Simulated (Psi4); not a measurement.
# [HSO2]− (SMILES O=[SH][O-]): BP86/def2-SVP (ints tolerance 1e-10, sweep point 5)

Aim: the vertical ionisation energy of [HSO2]− at BP86/def2-SVP (ints tolerance 1e-10, sweep point 5), from 2 runs. 

The results are computed with Psi4 1.11.

## 1. The molecule

The species is [HSO2]− (4 atoms), meant as a singlet with charge -1. SMILES: `O=[SH][O-]`. Geometry: relaxed at GFN2-xTB.

Bond lengths: O1–S2 1.485 Å, S2–O3 1.486 Å, S2–H4 1.617 Å. Angles: O1–S2–O3 112.7°, O1–S2–H4 101.0°, O3–S2–H4 101.0°.

## 2. A single-point energy at BP86/def2-SVP (ints tolerance 1e-10, sweep point 5)

The input, calc.inp:

```
memory 1600 MB

molecule {
  -1 1
  O     -2.26430764     0.14889152     1.38027486
  S     -0.37618778    -0.55712906    -0.57203900
  O      1.90389907    -1.77859133     0.51863533
  H      0.73659635     2.18682887    -1.32687120
  units au
  symmetry c1
}

set {
  basis                def2-SVP
  puream               true
  scf_type             direct
  dft_radial_points    99
  dft_spherical_points 590
  ints_tolerance       1e-10
  maxiter              60
}

energy_value = energy("bp86")
```

Command:

```bash
$ psi4 -i calc.inp -o calc.out -n 1
```

calc.out:

```text
[...]
  Running in c1 symmetry.
[...]
  Nuclear repulsion =  113.677888536727153
[...]
  Multiplicity = 1
[...]
  Nalpha       = 17
  Nbeta        = 17
[...]
    Number of basis functions: 51
[...]
   @DF-RKS iter   1:  -548.59977482094246    3.48257e-01   1.97698e-02 DIIS/ADIIS
[...]
   @RKS iter  12:  -549.00298895830144   -4.43154e-08   4.26928e-07 DIIS
[...]
    Orbital Energies [Eh]
    ---------------------
    Doubly Occupied:
       1A    -87.968493     2A    -18.497855     3A    -18.497749
       4A     -7.546459     5A     -5.573473     6A     -5.573173
       7A     -5.566192     8A     -0.724251     9A     -0.622947
      10A     -0.300352    11A     -0.173759    12A     -0.136476
      13A     -0.131584    14A     -0.014823    15A     -0.011648
      16A      0.005897    17A      0.061572
[...]
  @RKS Final Energy:  -549.00298895830144
   => Energetics <=
    Nuclear Repulsion Energy =            113.6778885367271528
    One-Electron Energy =                -991.7705615574002422
    Two-Electron Energy =                 372.6971056267925633
    DFT Exchange-Correlation Energy =     -43.6074215644208607
    Empirical Dispersion Energy =           0.0000000000000000
    VV10 Nonlocal Energy =                  0.0000000000000000
    Total Energy =                       -549.0029889583014437
[...]
 Multipole Moments:
 ------------------------------------------------------------------------------------
     Multipole            Electronic (a.u.)      Nuclear  (a.u.)        Total (a.u.)
 ------------------------------------------------------------------------------------
 L = 1.  Multiply by 2.5417464519 to convert [e a0] to [Debye]
 Dipole X            :         -0.7690475            0.4944328           -0.2746147
 Dipole Y            :         -1.7873545            1.4033751           -0.3839794
 Dipole Z            :          0.2825654           -0.7466108           -0.4640454
 Magnitude           :                                                    0.6619604
[...]
```

Run time: 6.6 s. Hardware: 1 thread of Intel Xeon Platinum 8375C at 2.90GHz (Ice Lake), shared host; peak memory 0.51 GiB.

## 3. Doublet neutral HSO2, same level

The input, calc.inp:

```
memory 1600 mb

molecule mol {
  0 2
  O     -2.26430764     0.14889152     1.38027486
  S     -0.37618778    -0.55712906    -0.57203900
  O      1.90389907    -1.77859133     0.51863533
  H      0.73659635     2.18682887    -1.32687120
  units bohr
  symmetry c1
}

set {
  basis def2-SVP
  reference uks
  puream true
  scf_type direct
  dft_radial_points 99
  dft_spherical_points 590
  ints_tolerance 1e-10
  maxiter 150
}

energy("bp86")
```

Command:

```bash
$ psi4 -i calc.inp -o calc.out -n 1
```

calc.out:

```text
[...]
  Running in c1 symmetry.
[...]
  Nuclear repulsion =  113.677888536727153
[...]
  Multiplicity = 2
[...]
  Nalpha       = 17
  Nbeta        = 16
[...]
    Number of basis functions: 51
[...]
   @DF-UKS iter   1:  -548.58305243944903    3.64980e-01   1.79638e-02 DIIS/ADIIS
[...]
   @UKS iter  13:  -548.92756373443945   -3.66439e-08   6.12297e-07 DIIS
[...]
   @S^2 Observed:                7.556855982E-01
[...]
    Orbital Energies [Eh]
    ---------------------
    Alpha Occupied:
       1A    -88.276405     2A    -18.812106     3A    -18.812030
       4A     -7.855459     5A     -5.881622     6A     -5.880675
       7A     -5.878245     8A     -1.028882     9A     -0.929102
      10A     -0.604670    11A     -0.475288    12A     -0.430821
      13A     -0.423803    14A     -0.316745    15A     -0.309349
      16A     -0.285892    17A     -0.253119
    Alpha Virtual:
      18A     -0.084171    19A      0.012792    20A      0.035236
      21A      0.304862    22A      0.330411    23A      0.487417
      24A      0.520553    25A      0.537639    26A      0.560931
[...]
  @UKS Final Energy:  -548.92756373443945
   => Energetics <=
    Nuclear Repulsion Energy =            113.6778885367271528
    One-Electron Energy =                -981.9042957059796208
    Two-Electron Energy =                 362.5270227148658932
    DFT Exchange-Correlation Energy =     -43.2281792800528137
    Empirical Dispersion Energy =           0.0000000000000000
    VV10 Nonlocal Energy =                  0.0000000000000000
    Total Energy =                       -548.9275637344394454
[...]
 Multipole Moments:
 ------------------------------------------------------------------------------------
     Multipole            Electronic (a.u.)      Nuclear  (a.u.)        Total (a.u.)
 ------------------------------------------------------------------------------------
 L = 1.  Multiply by 2.5417464519 to convert [e a0] to [Debye]
 Dipole X            :         -0.4982494            0.4944328           -0.0038166
 Dipole Y            :         -0.9927463            1.4033751            0.4106287
 Dipole Z            :         -0.1874170           -0.7466108           -0.9340278
 Magnitude           :                                                    1.0203129
[...]
```

It took 9.3 s on 1 thread of Intel Xeon Platinum 8375C at 2.90GHz (Ice Lake), shared host; peak memory 0.51 GiB.

## 4. Summary of results

At BP86/def2-SVP (ints tolerance 1e-10, sweep point 5):

| quantity | value |
| --- | --- |
| singlet [HSO2]−: total energy | -549.00299 Eh |
| singlet [HSO2]−: HOMO energy | 1.68 eV |
| singlet [HSO2]−: LUMO energy | 5.42 eV |
| singlet [HSO2]−: HOMO–LUMO gap (to an unbound level, set by the basis) | 3.74 eV |
| doublet neutral HSO2: total energy | -548.92756 Eh |
| doublet neutral HSO2: dipole moment | 2.59 D |
| doublet neutral HSO2: HOMO energy (highest over α and β) | -6.89 eV |
| doublet neutral HSO2: LUMO energy (lowest over α and β) | -5.79 eV |
| doublet neutral HSO2: ⟨S²⟩ | 0.756 |
| vertical ionisation energy (to the doublet neutral) | 2.052 eV |

In words: Removing an electron at fixed nuclei costs 2.05 eV (198 kJ/mol). The HOMO (singlet [HSO2]−) lies at positive energy, 1.68 eV, as semi-local functionals often give for anions; only total energies tell whether the electron is bound.
